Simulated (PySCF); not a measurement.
**Calculated NMR data**

- couplings computed with B3LYP/pcJ-1 (spin–dipole term left out of most H,H and C,H couplings)
- GIAO PBE0/pcSseg-1 shieldings
- PBE0-D3(BJ)/def2-SVP structure
- program: PySCF
- non-relativistic, fast rotation and ring inversion assumed for equivalent nuclei, no solvent, single conformer

Scale: $^{1}$H and $^{13}$C vs TMS (reference shieldings calculated alike). Multiplet labels drop J under 1 Hz and among equivalent protons, and merge close values. Unscaled 3J(H,H) run several per cent high. Shifts are as computed. Against solution values, carbons near 30 ppm lie about +2 ppm off and those near 130 ppm about +4 ppm; carbons on Br a further +13 ppm. Of 246 compounds with measured shifts, 49 miss one by over three times the rms of a fit or turn the order of signals round; such compounds aren't used in these exercises. Spin–orbit coupling, which shields carbons bonded to Br, is absent.

**1.** SMILES c1ccnnc1, C$_{4}$H$_{4}$N$_{2}$. $^{1}$H NMR (400 MHz, computed): δ 9.39 (m, 2H), 7.21 (m, 2H). $^{13}$C{$^{1}$H} NMR (computed): δ 156.5, 128.5.

**2.** SMILES C=C=CBr, C$_{3}$H$_{3}$Br. $^{1}$H NMR (400 MHz, computed): δ 6.02 (t, J = 8.1 Hz, 1H), 5.45 (d, J = 8.1 Hz, 2H). $^{13}$C{$^{1}$H} NMR (computed): δ 224.1 (C), 94.6 (CH), 88.1 (CH2).

Timing: 4 timed runs behind this (inputs of 7 to 10 atoms) needed 6.2 to 15 s of wall time each, on one thread of Intel Xeon at 2.3 GHz (where recorded). For example: PBE0/pcSseg-1 NMR shielding (2 runs, 7 to 10 atoms), 6.2 to 8 s each; B3LYP/pcJ-1 indirect spin-spin coupling (10 atoms), 13 s. This isn't a like-for-like benchmark. Some hosts were shared with other jobs.
